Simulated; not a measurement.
# Reading a saddle point

A first-order saddle point of AlSiH4Cl, singlet, PBE0-D4/def2-TZVP, with one imaginary mode of 406i cm⁻¹:

| atom | x (Å) | y (Å) | z (Å) |
| --- | --- | --- | --- |
| Al1 | -1.3676 | 0.6133 | 0.4105 |
| Si2 | 0.9194 | 0.1369 | -0.1838 |
| H3 | -0.5101 | -0.9267 | -0.0450 |
| Cl4 | -3.2973 | -0.1564 | 0.7147 |
| H5 | 1.5327 | -0.7379 | 0.8509 |
| H6 | 1.7315 | 1.4025 | -0.1536 |
| H7 | 0.9915 | -0.3317 | -1.5937 |

Computed with an electronic-structure code (basis: def2-TZVPP and def2-QZVPP); correlated methods freeze the cores. Extrapolation: Hartree–Fock as exp(−7.88 √X), correlation as X^−2.97.

(1) Which contacts change along the imaginary mode, and what lies on either side? (A judgement: the text doesn't fix the answer.)

(2) Which side is lower, and how far does the saddle lie above each? (To be estimated.)

The T1 diagnostic stays at or below 0.014. The restricted Hartree–Fock reference is unstable towards an unrestricted one at one or more of these structures.

Results:

(1) By the calculation: The step is AlSiH₄Cl ([SiH3][AlH][Cl]) → AlCl + SiH₄, with the molecules in contact on both sides. Shortening one way: Si2–H3; lengthening the same way: Al1–Si2, Al1–H3.
| pair | one side (Å) | saddle (Å) | other side (Å) |
| --- | --- | --- | --- |
| Si2–H3 | 3.61 | 1.79 | 1.49 |
| Al1–Si2 | 2.45 | 2.41 | 3.65 |
| Al1–H3 | 1.58 | 1.82 | 2.98 |

(2) Computed: The side with Al1–Si2, Al1–H3 short is lower by 13.47 kcal/mol; the saddle lies 49.83 kcal/mol above it and 36.36 kcal/mol above the other (CCSD(T) at an estimated basis limit (MP2 extrapolated from triple and quadruple zeta, plus CCSD(T) − MP2 in triple zeta); electronic energies).

Losses and insertions of silylenes and their heavier kin drive the gas-phase chemistry of silicon and germanium vapour deposition.

Labels in which every atom is bracketed show which atoms are joined, not bond orders.

For scale, one of the runs: CCSD(T)/def2-TZVPP, 182 basis functions, launched by `dft run in.yaml --threads 2 --pin off --events-out ev --progress --plain --max-ram 4352MiB`. Time: 29 s of wall clock on 2 CPU threads of an Arm Neoverse V1; the host was shared. Peak host memory: 1.5 GiB.
